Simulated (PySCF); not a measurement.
Static response to an electric field

C₃H₄F₂S.
Structure used (PBE0-D3(BJ)/def2-SVP), in Å, numbered top down from 1:
```xyz
10
C3H4F2S angstrom
F     -1.8988    0.3137   -1.1688
C     -1.1576    0.2494   -0.0331
C      0.3169    0.5862   -0.2357
C      0.8875   -0.6958    0.3632
F      1.7275   -1.3654   -0.4675
S     -0.7726   -1.4448    0.5450
H     -1.6787    0.8351    0.7399
H      0.6635    1.5270    0.2168
H      0.5336    0.6012   -1.3133
H      1.3951   -0.5854    1.3339
```

Level: B3LYP/def2-SVPD (PySCF), static field, nuclei fixed, core orbitals frozen in the response. The polarisability tensor in these axes (au):

```
x   60.14  0.41 -0.25
y    0.41 59.05 -4.25
z   -0.25 -4.25 51.08
```

Q: Give the principal values, the mean and the anisotropy Δα = √{½[(α1 − α2)² + (α2 − α3)² + (α1 − α3)²]}.

A: Principal values 49.24, 59.91 and 61.13 au; mean 56.76 au = 8.41 Å³ = 9.36 × 10⁻⁴⁰ C²·m²/J; Δα = 11.33 au (20 % of the mean).

Q: What is the dipole moment, and where does it point?

A: (0.66, 2.15, 1.71) D, 2.83 D in size, pointing from the negative to the positive side. Measured along this direction, the outermost atoms are S6, F5 and F1 at the negative end and H8 at the positive end.

Q: Sum over states: ᾱ = Σ f/ω², ω in Eh. What share falls to these 10 lowest TDDFT singlets (eV, f)? 5.05, 0.0013; 6.58, 0.0447; 6.76, 0.0364; 6.96, 0.0070; 7.40, 0.0126; 7.58, 0.0186; 7.69, 0.0453; 7.74, 0.0007; 7.92, 0.0255; 8.15, 0.0019.

A: They add up to 2.81 au, 4.9 % of the 56.76 au; the largest single term is 0.76 au, from the state at 6.58 eV. Terms in order: 0.04, 0.76, 0.59, 0.11, 0.17, 0.24, 0.57, 0.01, 0.30, 0.02 au. Higher excitations give the rest. The strengths listed sum to 0.194.

Q: Estimate the molar refractivity from the static electronic polarisability.

A: Lorentz–Lorenz: R = (4π/3)N_A α = 2.5225 cm³/(mol·Å³) × 8.41 Å³ = 21.2 cm³/mol, in the limit of long wavelengths.

Q: Find the Langevin capture rate constant for NH4+ (18.034 u) meeting this molecule (110.000 u), k = 2.342 × 10⁻⁹ cm³/s × √(α in Å³ / reduced mass in u).

A: The reduced mass is 15.49 u, so k = 1.73 × 10⁻⁹ cm³/s. The formula leaves out the permanent dipole, which adds to the capture rate.

Q: Give the principal axes and the span of the nuclei along them.

A: Largest value along (0.44, 0.82, -0.36), where the nuclei span 3.20 Å; middle along (0.90, -0.40, 0.17), 4.06 Å; least along (0.01, 0.40, 0.92), 1.96 Å. The strongest response doesn't lie along the longest of the three spans.

Q: What would n − 1 = 2πNα be for an ideal gas of these molecules at 298.15 K and 1 atm, electronic part alone?

A: N = p/kT = 2.4615 × 10¹⁹ cm⁻³, so n − 1 = 2π × N × 8.41 × 10⁻²⁴ cm³ = 1301 × 10⁻⁶ at long wavelengths, for an ideal gas.

Isolated species at its PBE0-D3(BJ)/def2-SVP geometry, gas phase.

Run time: the TDDFT B3LYP/def2-SVPD run behind this (10 atoms in its input) took 33 s on one thread (processor not recorded).
